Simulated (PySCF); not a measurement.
These 2 structures share the formula C5HN. The calculation used PySCF, PBE0-D3(BJ)/def2-SVP geometry optimisation, gas phase. One conformer each; no zero-point energy, no entropy. No frequencies were run at this level. Point groups hold within 0.08 Å.

Question: Rank from lowest to highest electronic energy at this level (kcal/mol).
A. `C#CC#CC#N`
B. isocyanodiacetylene (`C#CC#C[N+]#[C-]`)

Answer: A (0.0), B (24.1).

```tsv
SMILES	E (Eh)	E rel (kcal/mol)	dipole (D)	point group	A, B, C (MHz)
C#CC#CC#N	-245.25119	0.0	4.53	C∞v	–, 1323, 1323
[C-]#[N+]C#CC#C	-245.21280	24.1	3.27	C∞v	–, 1394, 1394
```

Question: How do the relative energies change in single points at PBE0/pcSseg-1 (no added dispersion term) on the same geometries?

Answer: 
| SMILES | PBE0-D3(BJ)/def2-SVP (kcal/mol) | PBE0/pcSseg-1 (kcal/mol) | shift |
| --- | --- | --- | --- |
| C#CC#CC#N | 0.0 | 0.0 | 0.0 |
| [C-]#[N+]C#CC#C | 24.1 | 25.2 | +1.1 |

Each column counts from its own lowest isomer. The order is unchanged; the largest shift is 1.1 kcal/mol.

Time and hardware: 4 timed runs behind this (inputs of 7 atoms) took 5.4 to 21 s of wall time each, on one thread of Intel Xeon Platinum 8375C (where recorded). Some hosts were shared with other jobs, which can slow a run.
